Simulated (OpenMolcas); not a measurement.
# BH3O− (SMILES [BH2-]O): levels of theory compared

We compute a comparison of 3 runs (U-r2SCAN/STO-3G, UB3LYP/STO-3G, UM06-2X/STO-3G) of BH3O−. 

Program for the calculation: OpenMolcas 26.06.

1 further run of the same task is left out (set aside as unsound or not needed).

## Step 1: The molecule

The species is BH3O− (5 atoms), meant as a doublet with charge -1. SMILES: `[BH2-]O`. The B1–O2 distance was set to 1.909 Å, away from the relaxed value.

Bond lengths: B1–H3 1.267 Å, B1–H4 1.267 Å, O2–H5 0.963 Å. Angles: H3–B1–H4 109.5°. A long bond or contact: B1–O2 1.909 Å.

## Step 2: The energy at U-r2SCAN/STO-3G (run 1)

The input, run.input:

```
* BH3O Kohn-Sham DFT
>>> EXPORT MOLCAS_PRINT=2

&GATEWAY
 BASLIB=$CurrDir
 COORD
 5
 bohr
 B     -1.43994863    -1.05153621     0.29355573
 O      0.48210693     1.99303745     0.52953905
 H     -0.32079613    -2.89048540     1.34182460
 H     -1.94036701    -1.61076286    -1.97974701
 H      2.06567852     1.73285996    -0.32679034
 BASIS=STO-3G
 GROUP=NoSym

&SEWARD
 GRIDINPUT
 Grid=UltraFine
 End of Grid

&SCF
 UHF
 CHARGE=-1
 SPIN=2
 KSDFT=2
 1.0 MGGA_X_R2SCAN
 1.0 MGGA_C_R2SCAN
 THRESHOLDS=1e-10 1e-07 1e-07 1e-05
 PRORBITALS=1 1
```

The basis set STO-3G is read from a file made from the Basis Set Exchange's data (not shown).

The run is started by

```sh
$ export MOLCAS_MEM=1860
$ pymolcas run.input > run.log
```

The program printed:

```text
--- Start Module: gateway ---
[...]
--- Stop Module: gateway /rc=_RC_ALL_IS_WELL_ ---
--- Start Module: seward ---
[...]
      Basis functions           13
--- Stop Module: seward /rc=_RC_ALL_IS_WELL_ ---
--- Start Module: scf ---
[...]
       Convergence after  18 Iterations
[...]
::    Total KS-DFT energy                            -100.2021860958
[...]
      Total spin, S                                     0.5029780983
[...]
      Total electronic charge=   17.000000
      Total            charge=   -1.000000
[...]
      Dipole Moment (debye):
      Origin of the operator (angstrom)=   -0.1470    0.3086    0.1891
                   X=  1.7159E+00               Y=  2.0696E+00               Z= -3.1723E-02           Total=  2.6886E+00
      Center of Charge (angstrom)
[...]
--- Stop Module: scf /rc=_RC_ALL_IS_WELL_ ---
[...]
```

Wall time 9 s (1 thread of Arm Neoverse V2, shared host); peak memory 0.37 GiB.

## Step 3: A single-point energy at UB3LYP/STO-3G (run 2)

The input, run.input:

```
* BH3O Kohn-Sham DFT
&GATEWAY
BasLib=$CurrDir
Coord
5
bohr
B     -1.43994863    -1.05153621     0.29355573
O      0.48210693     1.99303745     0.52953905
H     -0.32079613    -2.89048540     1.34182460
H     -1.94036701    -1.61076286    -1.97974701
H      2.06567852     1.73285996    -0.32679034
Basis=STO-3G
Group=NoSym
&SEWARD
GridInput
Grid=UltraFine
End of Grid
&SCF
UHF
Charge=-1
Spin=2
KSDFT=B3LYP
Thresholds=1e-10 1e-07 1e-07 1e-05
PrOrbitals=1 1
```

The basis set STO-3G is read from a file made from the Basis Set Exchange's data (not shown).

The run is started by

```sh
$ export MOLCAS_MEM=1860
$ pymolcas run.input > run.log
```

The program printed:

```text
--- Start Module: gateway ---
[...]
--- Stop Module: gateway /rc=_RC_ALL_IS_WELL_ ---
--- Start Module: seward ---
[...]
      Basis functions           13
--- Stop Module: seward /rc=_RC_ALL_IS_WELL_ ---
--- Start Module: scf ---
[...]
       Convergence after  17 Iterations
[...]
::    Total KS-DFT energy                            -100.2506437434
[...]
      Total spin, S                                     0.5015798755
[...]
      Total electronic charge=   17.000000
      Total            charge=   -1.000000
[...]
      Dipole Moment (debye):
      Origin of the operator (angstrom)=   -0.1470    0.3086    0.1891
                   X=  1.7089E+00               Y=  2.0399E+00               Z= -3.9881E-02           Total=  2.6614E+00
      Center of Charge (angstrom)
[...]
--- Stop Module: scf /rc=_RC_ALL_IS_WELL_ ---
[...]
```

Wall time 6.9 s (1 thread of Arm Neoverse V2, shared host); peak memory 0.37 GiB.

## Step 4: A single-point energy at UM06-2X/STO-3G (run 3)

The input, run.input:

```
&GATEWAY
  BASLIB=$CurrDir
  COORD
  5
  bohr
  B     -1.43994863    -1.05153621     0.29355573
  O      0.48210693     1.99303745     0.52953905
  H     -0.32079613    -2.89048540     1.34182460
  H     -1.94036701    -1.61076286    -1.97974701
  H      2.06567852     1.73285996    -0.32679034
  BASIS=STO-3G
  GROUP=NoSym

&SEWARD
  GRIDINPUT
  Grid=UltraFine
  End of Grid

&SCF
  UHF
  CHARGE=-1
  SPIN=2
  KSDFT=M062X
  THRESHOLDS=1e-10 1e-07 1e-07 1e-05
  PRORBITALS=1 1
```

The basis set STO-3G is read from a file made from the Basis Set Exchange's data (not shown).

The run is started by

```sh
$ export MOLCAS_MEM=1860
$ pymolcas run.input > run.log
```

The program printed:

```text
--- Start Module: gateway ---
[...]
--- Stop Module: gateway /rc=_RC_ALL_IS_WELL_ ---
--- Start Module: seward ---
[...]
      Basis functions           13
--- Stop Module: seward /rc=_RC_ALL_IS_WELL_ ---
--- Start Module: scf ---
[...]
       Convergence after  16 Iterations
[...]
::    Total KS-DFT energy                            -100.2339454938
[...]
      Total spin, S                                     0.5034428536
[...]
      Total electronic charge=   17.000000
      Total            charge=   -1.000000
[...]
      Dipole Moment (debye):
      Origin of the operator (angstrom)=   -0.1470    0.3086    0.1891
                   X=  1.6258E+00               Y=  1.9666E+00               Z= -2.7564E-02           Total=  2.5517E+00
      Center of Charge (angstrom)
[...]
--- Stop Module: scf /rc=_RC_ALL_IS_WELL_ ---
[...]
```

It took 7.8 s on 1 thread of Arm Neoverse V2, shared host; peak memory 0.37 GiB.

## Step 5: All runs side by side

```
run            level  energy (Eh)  HOMO energy (eV)  LUMO energy (eV)   ⟨S²⟩  wall time
  1  U-r2SCAN/STO-3G  -100.202186              7.21             12.32  0.756        9 s
  2    UB3LYP/STO-3G  -100.250644              6.50             12.08  0.753      6.9 s
  3   UM06-2X/STO-3G  -100.233945              5.00             13.90  0.757      7.8 s
```

## Step 6: What came out

| quantity | value |
| --- | --- |
| run 3: total energy | -100.23395 Eh |
| run 3: HOMO energy (highest over α and β) | 5.00 eV |
| run 3: LUMO energy (lowest over α and β) | 13.90 eV |
| run 3: ⟨S²⟩ | 0.757 |

What this shows: Totals of different functionals can't be ranked against each other. In runs 1, 2, 3 the HOMO lies above zero, so the outermost electron may be held by the basis alone. In runs 1, 2, 3 the basis is minimal, so the values are rough. All runs together took 24 s, the longest 9 s.
